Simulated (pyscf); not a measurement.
# Routes from H₂B–NH–NH₂ (SMILES BNN)

Candidate steps break at most two bonds and form at most two. Each was searched with GFN2-xTB (tblite) first. Optimised with ωB97X-D3(BJ)/def2-SVP in PySCF. MP2 and CC: frozen core, UHF for open shells. ΔMP2 is the change of the MP2 total energy from the triple- to the quadruple-zeta basis. Energies: CCSD(T)/def2-TZVPP + ΔMP2(QZVPP), kcal/mol, from the reactant's lowest minimum found, singlet surface; ΔG‡ with ideal gas, 1 atm, RRHO with modes under 100 cm⁻¹ raised to 100, one conformer, R ln 2 for chiral ones without a mode under 150 cm⁻¹.

| products | type | ΔE‡ | ΔE | ΔG‡ 298 K | ΔG‡ 900 K | ν‡ (cm⁻¹) |
|---|---|---|---|---|---|---|
| NH₃ + HB=NH | elimination | 94.3 | -8.3 | 89.6 | 89.0 | 1260i |
| H₂N–NH₂ + BH [singlet] | 1,1-elimination | 105.6 | +118.6 | – | – | 1185i |
| H₂N–BH–NH₂ | concerted two-bond exchange | 108.5 | -62.3 | 101.0 | 98.3 | 1436i |

A dash marks a saddle under its separated products, where this table gives no free-energy barrier. Row 2: On the reactant side the descent ends in a point of other shape or electronic state (no frequency run), 14.9 kcal/mol over the lowest minimum found and 95.1 kcal/mol under the saddle at ωB97X-D3(BJ)/def2-TZVP. On the product side the descent ends in an adduct with a B–N contact, 28.6 kcal/mol under the separated species and 13.3 kcal/mol under the saddle at ωB97X-D3(BJ)/def2-TZVP. Row 3: On the reactant side the descent ends in a point that may be a rotor saddle (no frequency run), 1.3 kcal/mol over the lowest minimum found and 118.2 kcal/mol under the saddle at ωB97X-D3(BJ)/def2-TZVP. 

Candidates for which no direct saddle was found, with how the search ended (this doesn't prove that none exists):
- H₂B–N=NH + H₂: saddle search did not converge

Under all of these lies the exit to [H₂B–NH]• + NH₂• (no saddle counted: cutting one bond costs +82.4 kcal/mol at ωB97M-D3(BJ)/def2-TZVP). Plain bond fissions and candidates not yet searched are not listed, and one of them may be faster. Each barrier is that of the saddle found; lower ones may exist. The closed-shell references of the saddles in rows 1 and 3 are unstable towards spin polarisation, so a spin-polarised solution lies lower there; treat both barriers with care. The CCSD(T) − MP2 part came from the unnamed code, without density fitting, on the same reference. The largest closed-shell T1 diagnostic is 0.044, which may signal static correlation.
